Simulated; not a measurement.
Results of r²SCAN (plane waves, PAW) for chalcopyrite AgAlS2.

Run with plane-wave cutoff 560 eV, 8×8×8 k mesh, Fermi–Dirac smearing 0.01 eV, no spin polarisation, scalar-relativistic PAW data made under PBE.

Shape and atoms are relaxed at each volume.

Pressure at four volumes; x = ln(V/21.228 Å³). One pressure is withheld.

```tsv
V (Å³/atom)	x	P (GPa)
20.379	-0.0408	?
20.804	-0.0202	1.49
21.228	0.0000	-0.01
22.077	0.0392	-2.51
```

Problem. Pass a parabola P(x) through the three rows shown, estimate the bulk modulus and its pressure derivative near zero pressure, and predict the withheld pressure.

Solution. Slopes between the rows: (-0.01 − (1.49))/(0.0000 − (-0.0202)) = -74.26 and (-2.51 − (-0.01))/(0.0392 − (0.0000)) = -63.78 GPa. Their difference over the span 0.0594 is c = 10.48/0.0594 = 176.4 GPa, so P(x) = 1.49 + (-74.26)(x − (-0.0202)) + 176.4 (x − (-0.0202))(x − (0.0000)). At the middle row B = −dP/dx = −[-74.26 + 176.4 × 0.0202] = 70.7 GPa, and B′ = dB/dP = 2c/B = 5.0. At x = -0.0408 the parabola gives 3.17 GPa; the run gives 3.15 GPa. The Birch–Murnaghan fit to the energies at all volumes has B0 = 70.1 GPa and B′ = 4.7.

Note: the bulk modulus comes from volumes at which shape and atoms were relaxed.
